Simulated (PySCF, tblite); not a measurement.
# CH₅O₃+, an ion with solvent molecules as drawn: NMR shifts, interaction energy, infrared bands, spin-spin couplings and core binding energies, part 2 of 3

tblite 0.8.0 and PySCF 2.14.0. Atoms count from 0, parts from 1. Earlier steps stand in the parts before.

### 5 Counterpoise and decomposition: wB97M-D3(BJ)/def2-TZVPD

The job: settings as JSON, then the geometry in Å.

```
{"job": {"kind": "inter", "xc": "wB97M-D3(BJ)", "basis": "def2-TZVPD", "pairs": false}, "charge": 1, "multiplicity": 1, "parts": [{"atoms": "0-3", "charge": 1, "multiplicity": 1}, {"atoms": "4-8", "charge": 0, "multiplicity": 1}]}
O     -0.495882    -0.240113    -0.387446
H     -0.099320    -0.980545    -0.868316
H     -0.437048     1.335463    -1.086251
H     -0.239498    -0.353356     0.538909
O     -2.773375     0.949446    -1.151382
C     -2.148760     1.976250    -1.546633
O     -0.896380     2.128543    -1.486583
H     -2.165755     0.255736    -0.777573
H     -2.741152     2.793571    -1.975163
```

Method: wB97M-D3(BJ)/def2-TZVPD interaction energy, counterpoise and uncorrected, gas phase.

The program printed:

```text
part 1, own basis, geometry of the cluster
coarse grid: 12600 points
cycle   1  E = -76.5781050836  dE =  1.841e-01  |g| = 4.062e-01  |ddm| = 9.900e-01
cycle   2  E = -76.5843366918  dE = -6.232e-03  |g| = 4.567e-01  |ddm| = 3.672e-01
cycle   3  E = -76.6180950161  dE = -3.376e-02  |g| = 3.696e-02  |ddm| = 1.692e-01
cycle   4  E = -76.6186239468  dE = -5.289e-04  |g| = 1.187e-02  |ddm| = 3.313e-02
cycle   5  E = -76.6186734013  dE = -4.945e-05  |g| = 2.583e-03  |ddm| = 9.635e-03
cycle   6  E = -76.6186801149  dE = -6.714e-06  |g| = 8.191e-04  |ddm| = 4.304e-03
final grid: 27328 points
cycle   7  E = -76.6186642747  dE = -9.773e-07  |g| = 4.535e-04  |ddm| = 1.381e-03
cycle   8  E = -76.6186646059  dE = -3.312e-07  |g| = 2.669e-04  |ddm| = 7.710e-04
cycle   9  E = -76.6186647779  dE = -1.720e-07  |g| = 6.444e-05  |ddm| = 1.055e-03
cycle  10  E = -76.6186647787  dE = -8.419e-10  |g| = 1.706e-05  |ddm| = 4.483e-05
converged SCF energy = -76.6186647787

part 2, own basis, geometry of the cluster
coarse grid: 20488 points
cycle   1  E = -189.7004908653  dE =  5.406e-01  |g| = 9.399e-01  |ddm| = 1.667e+00
cycle   2  E = -189.5561355707  dE =  1.444e-01  |g| = 1.360e+00  |ddm| = 1.148e+00
cycle   3  E = -189.8728010674  dE = -3.167e-01  |g| = 1.566e-01  |ddm| = 6.500e-01
cycle   4  E = -189.8763673016  dE = -3.566e-03  |g| = 6.066e-02  |ddm| = 8.939e-02
cycle   5  E = -189.8769927377  dE = -6.254e-04  |g| = 8.959e-03  |ddm| = 3.353e-02
cycle   6  E = -189.8770184907  dE = -2.575e-05  |g| = 2.357e-03  |ddm| = 9.432e-03
cycle   7  E = -189.8770220322  dE = -3.542e-06  |g| = 5.395e-04  |ddm| = 4.504e-03
final grid: 44368 points
cycle   8  E = -189.8770294900  dE = -2.459e-07  |g| = 3.069e-04  |ddm| = 1.613e-03
cycle   9  E = -189.8770295320  dE = -4.198e-08  |g| = 3.546e-04  |ddm| = 4.822e-04
cycle  10  E = -189.8770295547  dE = -2.269e-08  |g| = 7.909e-05  |ddm| = 1.842e-04
cycle  11  E = -189.8770295619  dE = -7.239e-09  |g| = 5.747e-05  |ddm| = 2.196e-04
cycle  12  E = -189.8770295627  dE = -7.966e-10  |g| = 7.546e-06  |ddm| = 6.368e-05
converged SCF energy = -189.8770295627

part 1, own basis, relaxed alone
coarse grid: 12600 points
cycle   1  E = -76.7253418469  dE =  3.533e-01  |g| = 2.944e-01  |ddm| = 1.018e+00
cycle   2  E = -76.7440997224  dE = -1.876e-02  |g| = 1.151e-01  |ddm| = 2.025e-01
cycle   3  E = -76.7457244211  dE = -1.625e-03  |g| = 5.333e-02  |ddm| = 5.507e-02
cycle   4  E = -76.7461507851  dE = -4.264e-04  |g| = 8.056e-03  |ddm| = 2.338e-02
cycle   5  E = -76.7461616014  dE = -1.082e-05  |g| = 7.973e-04  |ddm| = 3.120e-03
cycle   6  E = -76.7461617774  dE = -1.759e-07  |g| = 6.009e-05  |ddm| = 8.220e-04
final grid: 27328 points
cycle   7  E = -76.7461525829  dE = -3.516e-09  |g| = 4.621e-05  |ddm| = 3.174e-04
cycle   8  E = -76.7461525831  dE = -1.691e-10  |g| = 4.240e-05  |ddm| = 5.568e-05
cycle   9  E = -76.7461525834  dE = -2.611e-10  |g| = 2.708e-06  |ddm| = 1.520e-05
converged SCF energy = -76.7461525834

part 2, own basis, relaxed alone
coarse grid: 20488 points
cycle   1  E = -189.7280919005  dE =  5.405e-01  |g| = 9.116e-01  |ddm| = 1.661e+00
cycle   2  E = -189.6489534394  dE =  7.914e-02  |g| = 1.203e+00  |ddm| = 1.043e+00
cycle   3  E = -189.8856342985  dE = -2.367e-01  |g| = 1.237e-01  |ddm| = 5.484e-01
cycle   4  E = -189.8877555804  dE = -2.121e-03  |g| = 5.637e-02  |ddm| = 7.415e-02
cycle   5  E = -189.8882979241  dE = -5.423e-04  |g| = 8.012e-03  |ddm| = 3.014e-02
cycle   6  E = -189.8883193217  dE = -2.140e-05  |g| = 1.962e-03  |ddm| = 8.031e-03
cycle   7  E = -189.8883217858  dE = -2.464e-06  |g| = 4.621e-04  |ddm| = 3.523e-03
final grid: 44368 points
cycle   8  E = -189.8883208779  dE = -1.671e-07  |g| = 2.919e-04  |ddm| = 2.181e-03
cycle   9  E = -189.8883209020  dE = -2.413e-08  |g| = 3.423e-04  |ddm| = 4.386e-04
cycle  10  E = -189.8883209215  dE = -1.953e-08  |g| = 6.240e-05  |ddm| = 1.650e-04
cycle  11  E = -189.8883209254  dE = -3.831e-09  |g| = 4.630e-05  |ddm| = 1.281e-04
cycle  12  E = -189.8883209260  dE = -6.420e-10  |g| = 8.992e-06  |ddm| = 5.605e-05
converged SCF energy = -189.8883209260

cluster
final grid: 71696 points
cycle   1  E = -266.6685658002  dE = -2.323e-01  |g| = 2.923e-01  |ddm| = 1.101e+00
cycle   2  E = -266.6800145708  dE = -1.145e-02  |g| = 2.713e-01  |ddm| = 4.030e-01
cycle   3  E = -266.6924463695  dE = -1.243e-02  |g| = 6.615e-02  |ddm| = 1.415e-01
cycle   4  E = -266.6934930976  dE = -1.047e-03  |g| = 1.753e-02  |ddm| = 7.803e-02
cycle   5  E = -266.6936403833  dE = -1.473e-04  |g| = 8.062e-03  |ddm| = 4.412e-02
cycle   6  E = -266.6936545147  dE = -1.413e-05  |g| = 2.112e-03  |ddm| = 8.049e-03
cycle   7  E = -266.6936562487  dE = -1.734e-06  |g| = 7.883e-04  |ddm| = 3.679e-03
cycle   8  E = -266.6936564746  dE = -2.259e-07  |g| = 1.840e-04  |ddm| = 1.122e-03
cycle   9  E = -266.6936564899  dE = -1.528e-08  |g| = 9.785e-05  |ddm| = 2.801e-04
cycle  10  E = -266.6936564923  dE = -2.425e-09  |g| = 3.082e-05  |ddm| = 9.319e-05
cycle  11  E = -266.6936564926  dE = -3.113e-10  |g| = 4.732e-06  |ddm| = 4.269e-05
converged SCF energy = -266.6936564926

part 1 in the basis of the cluster
final grid: 71696 points
cycle   1  E = -76.6189703162  dE = -3.169e-04  |g| = 3.578e-03  |ddm| = 5.490e-01
cycle   2  E = -76.6189750252  dE = -4.709e-06  |g| = 6.096e-04  |ddm| = 6.577e-02
cycle   3  E = -76.6189751309  dE = -1.058e-07  |g| = 4.674e-04  |ddm| = 1.032e-02
cycle   4  E = -76.6189751668  dE = -3.589e-08  |g| = 4.353e-05  |ddm| = 3.770e-04
cycle   5  E = -76.6189751674  dE = -5.588e-10  |g| = 5.008e-06  |ddm| = 3.109e-04
converged SCF energy = -76.6189751674

part 2 in the basis of the cluster
final grid: 71696 points
cycle   1  E = -189.8771126421  dE = -8.464e-05  |g| = 1.507e-03  |ddm| = 3.881e-01
cycle   2  E = -189.8771134836  dE = -8.414e-07  |g| = 1.938e-04  |ddm| = 4.389e-02
cycle   3  E = -189.8771135048  dE = -2.123e-08  |g| = 2.561e-05  |ddm| = 6.297e-03
cycle   4  E = -189.8771135050  dE = -2.327e-10  |g| = 1.795e-05  |ddm| = 3.110e-04
converged SCF energy = -189.8771135050

Interaction energy (kcal/mol)
  counterpoise     -125.540
  uncorrected      -125.795
  dispersion part    -1.564
  deformation        86.989
  binding           -38.551

Decomposition of the uncorrected value (kcal/mol)
  electrostatic     -44.312
  Pauli              81.585
  orbital          -161.505
  dispersion         -1.564

Charge of each part in the cluster: 0.759 0.241
```

Wall time 49 s (1 thread of Arm Neoverse V1, shared host); peak memory 0.64 GiB.

Contacts at this geometry (a selection, picked against the atoms' radii; other short pairs can be missing):

```csv
atoms,distance (Å),kind (by distance and angle),angle (°)
H2···O6,1.00,bonding distance,–
H7···O0,1.78,hydrogen bond,148
```

The decomposition goes in steps from the parts' own densities: electrostatics between them unchanged, then the rise on making their orbitals orthogonal (called Pauli here; it holds the exchange-correlation between the parts too, so it can be small or negative at long range), then orbital relaxation, then the dispersion term. Charges of the parts share the cluster's density out in proportion to the parts' own densities.

The SCF energies in the log hold no dispersion term; the tabulated energies do.

The parts:

```csv
part,SMILES,deformation (kcal/mol),HOMO alone (eV),charge in the cluster (e)
1,[OH3+],79.90,-23.29,0.759
2,O=CO,7.09,-11.12,0.241
```

At this geometry H2 has moved to O6 of another part (1.00 Å), so this energy is mostly that of cutting a chemical bond between strained fragments, not an intermolecular interaction.

### 6 Counterpoise and decomposition: PBE0-D3(BJ)/def2-TZVPD

The job: settings as JSON, then the geometry in Å.

```
{"job": {"kind": "inter", "xc": "PBE0", "basis": "def2-TZVPD", "disp": "d3bj"}, "charge": 1, "multiplicity": 1, "parts": [{"atoms": "0-3", "charge": 1, "multiplicity": 1}, {"atoms": "4-8", "charge": 0, "multiplicity": 1}]}
O     -0.495882    -0.240113    -0.387446
H     -0.099320    -0.980545    -0.868316
H     -0.437048     1.335463    -1.086251
H     -0.239498    -0.353356     0.538909
O     -2.773375     0.949446    -1.151382
C     -2.148760     1.976250    -1.546633
O     -0.896380     2.128543    -1.486583
H     -2.165755     0.255736    -0.777573
H     -2.741152     2.793571    -1.975163
```

Method: PBE0-D3(BJ)/def2-TZVPD interaction energy, counterpoise and uncorrected, gas phase.

The program printed:

```text
part 1, own basis, geometry of the cluster
coarse grid: 2952 points
cycle   1  E = -76.4698905938  dE =  2.835e-01  |g| = 5.009e-01  |ddm| = 9.926e-01
cycle   2  E = -76.3094671681  dE =  1.604e-01  |g| = 1.022e+00  |ddm| = 7.062e-01
cycle   3  E = -76.5264946816  dE = -2.170e-01  |g| = 5.677e-02  |ddm| = 4.937e-01
cycle   4  E = -76.5275771257  dE = -1.082e-03  |g| = 1.649e-02  |ddm| = 4.995e-02
cycle   5  E = -76.5276298465  dE = -5.272e-05  |g| = 4.042e-03  |ddm| = 6.728e-03
cycle   6  E = -76.5276337682  dE = -3.922e-06  |g| = 4.985e-04  |ddm| = 2.599e-03
final grid: 27328 points
cycle   7  E = -76.5258277587  dE = -1.976e-05  |g| = 2.197e-03  |ddm| = 8.062e-03
cycle   8  E = -76.5258261403  dE =  1.618e-06  |g| = 3.589e-03  |ddm| = 2.331e-03
cycle   9  E = -76.5258285609  dE = -2.421e-06  |g| = 3.189e-04  |ddm| = 1.627e-03
cycle  10  E = -76.5258285786  dE = -1.772e-08  |g| = 3.688e-05  |ddm| = 1.129e-04
cycle  11  E = -76.5258285791  dE = -4.434e-10  |g| = 6.137e-06  |ddm| = 2.914e-05
converged SCF energy = -76.5258285791

part 2, own basis, geometry of the cluster
coarse grid: 4504 points
cycle   1  E = -189.4792884716  dE =  5.286e-01  |g| = 9.014e-01  |ddm| = 1.627e+00
cycle   2  E = -188.9339247080  dE =  5.454e-01  |g| = 1.881e+00  |ddm| = 1.544e+00
cycle   3  E = -189.6119376211  dE = -6.780e-01  |g| = 3.461e-01  |ddm| = 1.191e+00
cycle   4  E = -189.6324538276  dE = -2.052e-02  |g| = 8.904e-02  |ddm| = 2.038e-01
cycle   5  E = -189.6337228195  dE = -1.269e-03  |g| = 1.455e-02  |ddm| = 4.619e-02
cycle   6  E = -189.6337642547  dE = -4.144e-05  |g| = 4.260e-03  |ddm| = 9.656e-03
cycle   7  E = -189.6337678812  dE = -3.626e-06  |g| = 9.940e-04  |ddm| = 2.992e-03
final grid: 44368 points
cycle   8  E = -189.6306654898  dE = -1.516e-05  |g| = 9.525e-03  |ddm| = 4.153e-02
cycle   9  E = -189.6306216167  dE =  4.387e-05  |g| = 1.820e-02  |ddm| = 1.205e-02
cycle  10  E = -189.6306796120  dE = -5.800e-05  |g| = 2.417e-03  |ddm| = 8.614e-03
cycle  11  E = -189.6306806338  dE = -1.022e-06  |g| = 3.013e-04  |ddm| = 1.180e-03
cycle  12  E = -189.6306806481  dE = -1.427e-08  |g| = 6.518e-05  |ddm| = 1.563e-04
cycle  13  E = -189.6306806490  dE = -8.764e-10  |g| = 1.179e-05  |ddm| = 4.799e-05
converged SCF energy = -189.6306806490

part 1, own basis, relaxed alone
coarse grid: 2952 points
cycle   1  E = -76.6401165407  dE =  3.689e-01  |g| = 3.360e-01  |ddm| = 1.016e+00
cycle   2  E = -76.6421011273  dE = -1.985e-03  |g| = 3.294e-01  |ddm| = 2.490e-01
cycle   3  E = -76.6586838869  dE = -1.658e-02  |g| = 5.371e-02  |ddm| = 1.345e-01
cycle   4  E = -76.6591367465  dE = -4.529e-04  |g| = 5.066e-03  |ddm| = 2.173e-02
cycle   5  E = -76.6591404802  dE = -3.734e-06  |g| = 2.375e-04  |ddm| = 1.797e-03
final grid: 27328 points
cycle   6  E = -76.6553024244  dE = -2.430e-05  |g| = 1.019e-03  |ddm| = 9.087e-03
cycle   7  E = -76.6553025409  dE = -1.165e-07  |g| = 2.834e-04  |ddm| = 6.231e-04
cycle   8  E = -76.6553025484  dE = -7.482e-09  |g| = 1.707e-04  |ddm| = 1.511e-04
cycle   9  E = -76.6553025526  dE = -4.141e-09  |g| = 5.032e-05  |ddm| = 7.701e-05
cycle  10  E = -76.6553025530  dE = -3.979e-10  |g| = 2.768e-06  |ddm| = 1.885e-05
converged SCF energy = -76.6553025530

part 2, own basis, relaxed alone
coarse grid: 4504 points
cycle   1  E = -189.5041419208  dE =  5.265e-01  |g| = 8.770e-01  |ddm| = 1.634e+00
cycle   2  E = -189.1632456614  dE =  3.409e-01  |g| = 1.618e+00  |ddm| = 1.251e+00
cycle   3  E = -189.6310289829  dE = -4.678e-01  |g| = 2.676e-01  |ddm| = 8.636e-01
cycle   4  E = -189.6430595734  dE = -1.203e-02  |g| = 7.595e-02  |ddm| = 1.621e-01
cycle   5  E = -189.6440045640  dE = -9.450e-04  |g| = 1.232e-02  |ddm| = 3.869e-02
cycle   6  E = -189.6440350674  dE = -3.050e-05  |g| = 3.217e-03  |ddm| = 8.272e-03
cycle   7  E = -189.6440370875  dE = -2.020e-06  |g| = 6.882e-04  |ddm| = 2.110e-03
final grid: 44368 points
cycle   8  E = -189.6417200270  dE = -1.756e-05  |g| = 9.145e-03  |ddm| = 4.296e-02
cycle   9  E = -189.6416887616  dE =  3.127e-05  |g| = 1.613e-02  |ddm| = 1.043e-02
cycle  10  E = -189.6417331659  dE = -4.440e-05  |g| = 1.933e-03  |ddm| = 7.360e-03
cycle  11  E = -189.6417338200  dE = -6.541e-07  |g| = 2.859e-04  |ddm| = 9.897e-04
cycle  12  E = -189.6417338330  dE = -1.301e-08  |g| = 5.725e-05  |ddm| = 1.485e-04
cycle  13  E = -189.6417338337  dE = -6.855e-10  |g| = 1.138e-05  |ddm| = 4.078e-05
converged SCF energy = -189.6417338337

cluster
final grid: 71696 points
cycle   1  E = -266.3249819187  dE = -2.254e-01  |g| = 3.849e-01  |ddm| = 1.239e+00
cycle   2  E = -266.2892666744  dE =  3.572e-02  |g| = 6.086e-01  |ddm| = 6.131e-01
cycle   3  E = -266.3565303768  dE = -6.726e-02  |g| = 1.103e-01  |ddm| = 3.154e-01
cycle   4  E = -266.3585654985  dE = -2.035e-03  |g| = 1.947e-02  |ddm| = 6.457e-02
cycle   5  E = -266.3586165813  dE = -5.108e-05  |g| = 1.307e-02  |ddm| = 1.772e-02
cycle   6  E = -266.3586463753  dE = -2.979e-05  |g| = 2.783e-03  |ddm| = 7.657e-03
cycle   7  E = -266.3586476096  dE = -1.234e-06  |g| = 5.816e-04  |ddm| = 1.829e-03
cycle   8  E = -266.3586476641  dE = -5.454e-08  |g| = 2.428e-04  |ddm| = 4.646e-04
cycle   9  E = -266.3586476734  dE = -9.215e-09  |g| = 6.764e-05  |ddm| = 1.317e-04
cycle  10  E = -266.3586476742  dE = -7.907e-10  |g| = 8.639e-06  |ddm| = 4.295e-05
converged SCF energy = -266.3586476742

part 1 in the basis of the cluster
final grid: 71696 points
cycle   1  E = -76.5261596962  dE = -3.435e-04  |g| = 1.658e-03  |ddm| = 5.707e-01
cycle   2  E = -76.5261604542  dE = -7.580e-07  |g| = 5.212e-04  |ddm| = 2.557e-02
cycle   3  E = -76.5261603670  dE =  8.713e-08  |g| = 8.777e-04  |ddm| = 1.679e-03
cycle   4  E = -76.5261605141  dE = -1.471e-07  |g| = 3.754e-05  |ddm| = 3.842e-04
cycle   5  E = -76.5261605145  dE = -4.370e-10  |g| = 3.030e-06  |ddm| = 3.437e-05
converged SCF energy = -76.5261605145

part 2 in the basis of the cluster
final grid: 71696 points
cycle   1  E = -189.6307718009  dE = -9.177e-05  |g| = 6.371e-04  |ddm| = 3.212e-01
cycle   2  E = -189.6307719078  dE = -1.070e-07  |g| = 6.753e-05  |ddm| = 1.076e-02
cycle   3  E = -189.6307719086  dE = -7.470e-10  |g| = 4.073e-05  |ddm| = 4.841e-04
cycle   4  E = -189.6307719088  dE = -2.764e-10  |g| = 1.763e-05  |ddm| = 3.275e-05
converged SCF energy = -189.6307719088

Interaction energy (kcal/mol)
  counterpoise     -127.462
  uncorrected      -127.736
  dispersion part    -0.884
  deformation        88.120
  binding           -39.342

Decomposition of the uncorrected value (kcal/mol)
  electrostatic     -44.973
  Pauli              80.681
  orbital          -162.560
  dispersion         -0.884

Charge of each part in the cluster: 0.755 0.245
```

Wall time 21 s (1 thread of Arm Neoverse V1, shared host); peak memory 0.64 GiB.

Counterpoise interaction energy: -127.5 kcal/mol.

At this geometry H2 has moved to O6 of another part (1.00 Å), so this energy is mostly that of cutting a chemical bond between strained fragments, not an intermolecular interaction.

### 7 Harmonic vibrations: PBE0-D3(BJ)/def2-SVPD

The job: settings as JSON, then the geometry in Å.

```
{"job": {"kind": "irdft", "xc": "PBE0", "basis": "def2-SVPD", "disp": "d3bj", "grid": 2}, "charge": 1, "multiplicity": 1, "parts": [{"atoms": "0-3", "charge": 1, "multiplicity": 1}, {"atoms": "4-8", "charge": 0, "multiplicity": 1}]}
O     -0.495882    -0.240113    -0.387446
H     -0.099320    -0.980545    -0.868316
H     -0.437048     1.335463    -1.086251
H     -0.239498    -0.353356     0.538909
O     -2.773375     0.949446    -1.151382
C     -2.148760     1.976250    -1.546633
O     -0.896380     2.128543    -1.486583
H     -2.165755     0.255736    -0.777573
H     -2.741152     2.793571    -1.975163
```

Level: PBE0-D3(BJ)/def2-SVPD harmonic vibrations by differences of gradients, gas phase.

The program printed:

```text
coarse grid: 7448 points
cycle   1  E = -265.8989918270  dE =  8.664e-01  |g| = 8.111e-01  |ddm| = 3.348e+00
cycle   2  E = -265.7847783399  dE =  1.142e-01  |g| = 1.141e+00  |ddm| = 1.326e+00
cycle   3  E = -266.0207341444  dE = -2.360e-01  |g| = 6.497e-02  |ddm| = 8.439e-01
cycle   4  E = -266.0215232871  dE = -7.891e-04  |g| = 2.001e-02  |ddm| = 7.032e-02
cycle   5  E = -266.0215745285  dE = -5.124e-05  |g| = 1.134e-02  |ddm| = 2.095e-02
cycle   6  E = -266.0215973457  dE = -2.282e-05  |g| = 1.336e-03  |ddm| = 7.991e-03
cycle   7  E = -266.0215975018  dE = -1.560e-07  |g| = 9.807e-04  |ddm| = 1.590e-03
final grid: 71696 points
cycle   8  E = -266.0692840771  dE = -3.594e-05  |g| = 8.733e-03  |ddm| = 5.689e-02
cycle   9  E = -266.0692694968  dE =  1.458e-05  |g| = 1.251e-02  |ddm| = 1.455e-02
cycle  10  E = -266.0692977297  dE = -2.823e-05  |g| = 6.240e-04  |ddm| = 8.651e-03
cycle  11  E = -266.0692977794  dE = -4.974e-08  |g| = 3.641e-04  |ddm| = 6.578e-04
cycle  12  E = -266.0692978033  dE = -2.387e-08  |g| = 7.401e-05  |ddm| = 2.942e-04
cycle  13  E = -266.0692978043  dE = -9.404e-10  |g| = 2.830e-05  |ddm| = 6.490e-05
converged SCF energy = -266.0692978043

mode    cm-1     km/mol
  1      68.4      1.13
  2     239.8     12.59
  3     291.2     26.64
  4     372.6      0.13
  5     447.1     16.60
  6     534.2    214.91
  7     685.0      1.07
  8     972.0     25.34
  9    1021.9    114.82
 10    1149.9    118.61
 11    1212.1    241.08
 12    1303.3      8.12
 13    1392.2      6.20
 14    1537.8     38.69
 15    1632.4    136.33
 16    1721.4    448.14
 17    3194.8    195.86
 18    3219.7      4.93
 19    3362.9   1486.61
 20    3800.0     73.38
 21    3883.7    222.36
```

It took 5.7 min on 1 thread of Arm Neoverse V1, shared host; peak memory 0.62 GiB.

The strongest bands and the atoms that carry them:

```csv
cm⁻¹,km/mol,atoms
534,214.9,"H1 41 %, H3 41 %, O0 17 %"
1212,241.1,"H7 42 %, H2 34 %, H8 15 %"
1721,448.1,"C5 67 %, O6 14 %, O4 13 %"
3195,195.9,"H2 73 %, H7 19 %"
3363,1486.6,"H7 73 %, H2 20 %"
3884,222.4,"H3 47 %, H1 46 %"
```

Strongest bands of the parts alone (cm⁻¹, km/mol): part 1: 737 (471), 3719 (509), 3719 (509); part 2: 698 (143), 1164 (239), 1876 (396).

On forming the cluster at 298.15 K and 1 atm (harmonic, kcal/mol): zero-point energy +2.85, all enthalpy terms beyond the electronic energy +1.97, −TΔS +10.09.

[end of part 2 of 3]
